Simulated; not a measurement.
Program: an electronic-structure code. Geometries: PBE0-D4/def2-TZVP. ΔE: electronic, gas phase. CCSD(T)/CBS adds triple-zeta CCSD(T) − MP2 to the extrapolated MP2 energy (def2 sets, frozen cores). This one scheme is used for every species. DFT in def2-TZVPP. B3LYP here is the variant with VWN-RPA as its local correlation; programs differ in this. Each species was taken in one conformer, which may not be the lowest.

Consider the substitution at a C–F bond: `FC=C=S` + NH₃ → `NC=C=S` + H–F.

**Question.** Is it downhill or uphill in electronic energy at CCSD(T)/CBS, and by how much? (An estimate is asked.)

**Answer.** The calculation gave: Downhill: ΔE = -49.4 kJ/mol.

**Question.** What do these levels give: PBE0-D4, B3LYP-D4, CAM-B3LYP-D4, ωB97X-V, r2SCAN, B3LYP, CCSD/def2-SVP, HF/def2-TZVPP, MP2/def2-TZVPP, SCS-MP2/def2-TZVPP, CCSD/def2-TZVPP, SCS-MP2/def2-QZVPP? (Estimate.)

**Answer.** Computed: PBE0-D4 -48.4, B3LYP-D4 -41.4, CAM-B3LYP-D4 -39.7, ωB97X-V -40.5, r2SCAN -41.7, B3LYP -37.0, CCSD/def2-SVP -40.5, HF/def2-TZVPP -39.6, MP2/def2-TZVPP -54.2, SCS-MP2/def2-TZVPP -46.7, CCSD/def2-TZVPP -44.4, SCS-MP2/def2-QZVPP -49.4 kJ/mol.

**Question.** What do rigid-rotor, harmonic-oscillator terms from PBE0-D4/def2-TZVP frequencies (298.15 K, 1 bar) make of the CCSD(T)/CBS value? (Best estimate.)

**Answer.** The program gave: ΔZPE = -0.3 kJ/mol, ΔH = -49.3 kJ/mol, ΔS = -9 J/(mol·K), ΔG = -46.7 kJ/mol.

Largest T1 diagnostic among the species: 0.016.

From BLYP to BHLYP (50 % exact exchange), in def2-TZVPP and without D4, ΔE moves by −8.7 kJ/mol. The D4 term adds −4.4 kJ/mol with B3LYP and −2.4 kJ/mol with PBE0; it sums over pairs of atoms, weighted by their polarisabilities, and B3LYP, whose exchange is more repulsive, gets the larger term.

Wall times of runs on species here (2 to 7 atoms): CCSD(T)/def2-SVP single point (4 runs), 0.15 to 2 s each; CAM-B3LYP-D4/def2-TZVPP single point (4 runs), 0.2 to 3.1 s each; wB97X-V/def2-TZVPP single point (4 runs), 0.4 to 6 s each; CCSD(T)/def2-QZVPP single point (2 runs), 0.75 to 10 s each; PBE0-D4/def2-TZVP relaxation (4 runs), 0.76 to 26 s each; PBE0-D4/def2-TZVP vibrational analysis (4 runs), 1.2 to 78 s each. They ran on 2 threads of various AMD EPYC and Intel Xeon processors (where recorded). Some hosts were shared with other jobs. The program was a development build.
